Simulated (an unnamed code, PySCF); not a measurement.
Reaction (SMILES): [SiH3] (SiH3) → [SiH2] (SiH2) + H atom (the H-Si bond at the site shown breaks; other sites are not compared here)
Geometries: B3LYP-D3(BJ)/def2-TZVP minima from the unnamed code. Unstable Hartree-Fock reference: [SiH2] (SiH2).

Property: bond dissociation energy (enthalpy at 298 K, with B3LYP-D3(BJ) rigid-rotor harmonic-oscillator terms from PySCF), in kcal/mol. Correlated levels leave the core frozen unless marked. UHF or UKS for open shells. Spin-orbit coupling is left out. No relativistic terms. Basis-set limits of correlation are two-point, X^-3; Hartree-Fock from the larger set.

From measured enthalpies of formation at 298 K: 69.4 kcal/mol ([SiH3] (SiH3) 47.9, G2/97 table; [SiH2] (SiH2) 65.2, G2/97 table; H atom 52.1, ATcT 1.112). It holds spin-orbit effects, which the calculations lack, and core correlation, which the frozen-core levels lack. This is an older compilation, not checked against later work.

```tsv
level	program	bond dissociation energy (kcal/mol)	error against measurement
HF/cc-pV(D+d)Z	unnamed code	63.9	-5.5
PBE0/def2-SVP	unnamed code	71.4	2.0
CAM-B3LYP-D3(BJ)/def2-TZVPD	unnamed code + dftd3	71.7	2.3
RPA@PBE/cc-pV(T+d)Z	unnamed code	65.8	-3.6
RI-MP2/aug-cc-pV(Q+d)Z	unnamed code	70.1	0.7
RI-MP2/def2-QZVPPD	unnamed code	70.1	0.7
CCSD/def2-QZVPPD	unnamed code	69.6	0.2
CCSD(T) with core electrons (1s frozen past Ne)/cc-pwCVTZ	unnamed code	68.3	-1.1
CCSD(T)/CBS(cc-pV(T+d)Z,cc-pV(Q+d)Z)	unnamed code	70.0	0.6
CCSD(T)/CBS(def2-TZVPPD,def2-QZVPPD)	unnamed code	69.9	0.5
```
